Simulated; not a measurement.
PBE against CCSD(T) for ammonia. Each level is taken at its own relaxed geometries (where no basis is named, def2-TZVP; correlated levels with the program's default frozen cores; DFT functionals carry a dispersion term only where D3 is named; B3LYP without a tag has the VWN-RPA local term).

The structure compared is the lowest at CCSD(T) among those that both levels reach and that pass the checks made (modes over 15 cm⁻¹, clear bonding, no singlet with degenerate open orbitals and, where defined, T1 under 0.022 for singlets or 0.03 for open shells and <S²> within 0.1 of the pure value). Its geometry at CCSD(T):

```xyz
4

N      0.0056    -0.0033     0.2874
H     -0.5815    -0.7397    -0.0929
H     -0.3533     0.8733    -0.0791
H      0.9293    -0.1305    -0.1154
```
Charge 0, spin multiplicity 1.

| quantity | B3LYP/6-31G* | PBE | r2SCAN | B3LYP (VWN5) | PBE0 | MP2/6-31G* | CCSD(T) | PBE − CCSD(T) |
|---|---|---|---|---|---|---|---|---|
| mean N–H bond of the singlet (Å) | 1.019 | 1.022 | 1.014 | 1.014 | 1.013 | 1.017 | 1.016 | +0.007 |
| highest mode of the singlet (cm⁻¹) | 3567 | 3504 | 3592 | 3581 | 3632 | 3658 | 3581 | -77 |
| harmonic zero-point energy of the singlet (kcal/mol) | 21.67 | 20.96 | 21.49 | 21.43 | 21.64 | 22.14 | 21.53 | -0.58 |

Singlets are restricted at MP2/6-31G*. Singlets are unrestricted at B3LYP/6-31G*, PBE, r2SCAN, B3LYP (VWN5), PBE0, CCSD(T). CCSD(T) started from a stationary point reached with PBE0/def2-TZVP. Only some starts were tried; other isomers or loose complexes may lie lower. Multiplicity 3 is left out (loose pieces at PBE). Multiplicity 5 is left out (unconverged or unlike at the two levels, or too high above the lowest end found). Modes are matched by rank, not by symmetry. 

CCSD(T) is a level with limits of its own, so these are differences from it and not errors. Differences are taken before rounding.
Bonds are judged by distance (1.2 times the sum of covalent radii, 1.32 for bridging hydrogen, 1.5 where pieces are held stiffly; atoms across a flat four-ring of two O, N, S or halogen bridges, and doubly bridged s-block atoms, are not joined).
